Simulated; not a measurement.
**RPA@PBE0/def2-TZVPP run of CH3Cl (chloromethane)**

What is the energy change on altering one bond length of CH3Cl (chloromethane) at RPA@PBE0/def2-TZVPP? 

The calculation is run with an electronic-structure code.

### Step 1. The system as given

CH3Cl has 5 atoms, charge 0, and is taken as a singlet. As SMILES, `CCl`. The shape is that of a PBE0-D4/def2-TZVP optimisation.

Bond lengths: C1–Cl2 1.773 Å, C1–H3 1.087 Å, C1–H4 1.088 Å, C1–H5 1.088 Å. Angles: Cl2–C1–H3 108.7°, Cl2–C1–H4 108.7°, Cl2–C1–H5 108.6°, H3–C1–H4 110.3°, H3–C1–H5 110.3°, H4–C1–H5 110.3°.

### Step 2. A single-point energy at RPA@PBE0/def2-TZVPP

File run.yaml:

```yaml
crystal:
  periodic: [false, false, false]
  atoms:
    - symbol: C
      position_ang: [-0.120900, 0.010000, 0.051300]
    - symbol: Cl
      position_ang: [1.469400, -0.290800, -0.672500]
    - symbol: H
      position_ang: [-0.284800, -0.715400, 0.844700]
    - symbol: H
      position_ang: [-0.880000, -0.097100, -0.720100]
    - symbol: H
      position_ang: [-0.133800, 1.019700, 0.455100]
basis:
  gaussian: {orbitals: def2-TZVPP}
hamiltonian: {xc: {name: PBE0}}
correlation: {method: rpa, frozen_orbitals: {C: 1, Cl: 5, H: 0}}
accuracy: high
```

Launch:

```sh
$ dft run run.yaml --threads 1 --pin off --max-ram 3480MiB --events-out events.jsonl --progress --plain --runs-dir runs
```

Output:

```text
Warning: RAYON_NUM_THREADS=1 ignored (pool sized by the plan → 1); use --threads N
Functional definition: PBE0
  name "PBE0"
  parameter a = 0.25
  parameter kappa = 0.804
  parameter beta = 0.06672455060314922
  exchange = (1 - a)*pbe_x(kappa = kappa, mu = beta*pi^2/3) + a*exact_x
  correlation = pbe_c(beta = beta)
1908 factors; integrals over basis functions are off by at most 4.0e-9 eV
mean field evaluation 1: about -13601.1394 eV, gradient 3.6e1 eV
mean field evaluation 2: about -13601.1383 eV, gradient 3.6e1 eV
mean field evaluation 4: about -13603.9114 eV, gradient 4.9e0 eV
mean field evaluation 8: about -13603.9551 eV, gradient 4.6e-2 eV
mean field evaluation 16: about -13603.9551 eV, gradient 7.0e-7 eV
mean field -13603.95511943 eV, -499.9361295472 hartree, gradient 2.3e-8 eV, S^2 0.000000; 0 other end points of the search recorded, 0 dependent functions left out
6 core orbitals not correlated: weight in the atoms' cores, before any rotation towards them, 1.000 or more for the frozen orbitals, at most 0.000 for the correlated occupied ones
reference -13582.02126441 eV, -499.1300752425 hartree; 7, 7 occupied and 102, 102 virtual orbitals, 1908 factors
Total energy: -13597.72283146 eV, -499.7070971884 hartree
```

It took 9.6 s on 1 thread of Arm Neoverse V2, shared host; peak memory 0.36 GiB.

### Step 3. The distorted shape

File run.yaml:

```yaml
crystal:
  periodic: [false, false, false]
  atoms:
    - {symbol: C, position_ang: [-0.038947, 0.372715, -0.345416]}
    - {symbol: Cl, position_ang: [1.551353, 0.071915, -1.069216]}
    - {symbol: H, position_ang: [-0.284800, -0.715400, 0.844700]}
    - {symbol: H, position_ang: [-0.798047, 0.265615, -1.116816]}
    - {symbol: H, position_ang: [-0.051847, 1.382415, 0.058384]}
basis:
  gaussian: {orbitals: def2-TZVPP}
hamiltonian: {xc: pbe0}
correlation: {method: rpa, frozen_orbitals: {C: 1, Cl: 5, H: 0}}
accuracy: high
```

Launch:

```sh
$ dft run run.yaml --threads 1 --pin off --max-ram 3480MiB --events-out events.jsonl --progress --plain --runs-dir runs
```

Output:

```text
Warning: RAYON_NUM_THREADS=1 ignored (pool sized by the plan → 1); use --threads N
[... 7 set-up lines as earlier in the session ...]
1901 factors; integrals over basis functions are off by at most 3.6e-9 eV
mean field evaluation 1: about -13599.2271 eV, gradient 3.2e1 eV
mean field evaluation 2: about -13599.2261 eV, gradient 3.2e1 eV
mean field evaluation 4: about -13601.8267 eV, gradient 4.5e0 eV
mean field evaluation 8: about -13601.8665 eV, gradient 6.9e-2 eV
mean field evaluation 16: about -13601.8665 eV, gradient 3.8e-6 eV
mean field -13601.86651895 eV, -499.8593748952 hartree, gradient 8.1e-8 eV, S^2 0.000000; 0 other end points of the search recorded, 0 dependent functions left out
6 core orbitals not correlated: weight in the atoms' cores, before any rotation towards them, 1.000 or more for the frozen orbitals, at most 0.000 for the correlated occupied ones
reference -13579.60717010 eV, -499.0413589130 hartree; 7, 7 occupied and 102, 102 virtual orbitals, 1901 factors
Total energy: -13595.64411597 eV, -499.6307058032 hartree
```

It took 9 s on 1 thread of Arm Neoverse V2, shared host; peak memory 0.38 GiB.

### Step 4. Summary of results

At RPA@PBE0/def2-TZVPP, 6 core orbitals frozen:

| quantity | value |
| --- | --- |
| first shape: total energy | -499.70710 Eh |
| first shape: RPA correlation energy (valence) | -577.0 mEh |
| distorted shape: total energy | -499.63071 Eh |
| distorted shape: RPA correlation energy (valence) | -589.3 mEh |
| energy change with the C1–H3 bond stretched from 1.087 to 1.631 Å | 2.079 eV |

**Reading.** With the C1–H3 bond stretched from 1.087 to 1.631 Å the energy rises by 2.08 eV (201 kJ/mol). The first shape isn't relaxed at this level, so the change isn't measured from a minimum. 
